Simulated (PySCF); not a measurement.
Gas-phase reaction: 3 F2 + NH3 ⇌ NF3 + 3 HF

Energies from PySCF, thermal terms from the rigid-rotor harmonic-oscillator model, ideal gas at 1 bar. The comparison is the NASA 1993 polynomial table, which mixes measured and estimated data. After a fit of one offset per element over all species, the range-separated, M06-2X, PBE0/def2-QZVP and CCSD(T)/def2-TZVPP enthalpies, where run, lie to one side of the table for NF3 (-20 kJ/mol): a fault of the table's entry, another state or a shared error of the levels is possible; this was not checked at source. † marks an energy on the PBE0/def2-TZVP geometry and frequencies. MP2 freezes the core. All species are closed-shell singlets. B3LYP is the form with VWN-RPA correlation. MP2 isn't extrapolated to the basis-set limit; its ΔH°(298 K) is -902.3 kJ in def2-SVP and -954.8 kJ in def2-TZVPP. The harmonic model lacks anharmonicity and excited electronic states, which grow with temperature; levels with a mode under 35 cm⁻¹ are left out.

| level | ΔH°(298 K), kJ | minus table | ΔG°(1200 K), kJ |
|---|---|---|---|
| table | -903.4 | - | -888.3 |
| B3LYP/def2-TZVP† | -877.6 | 25.8 | -866.3 |
| MP2/def2-SVP† | -902.3 | 1.1 | -891.0 |
| MP2/def2-TZVPP† | -954.8 | -51.4 | -943.4 |
| PBE/def2-TZVP† | -866.2 | 37.2 | -854.9 |
| PBE0/def2-QZVP† | -925.1 | -21.7 | -913.7 |
| PBE0/def2-SVP† | -871.5 | 31.9 | -860.1 |
| r2SCAN/def2-TZVP† | -898.1 | 5.3 | -886.7 |
| LDA/def2-TZVP† | -935.3 | -31.9 | -924.0 |
| ωB97X-V/def2-TZVP† | -894.4 | 9.0 | -883.0 |
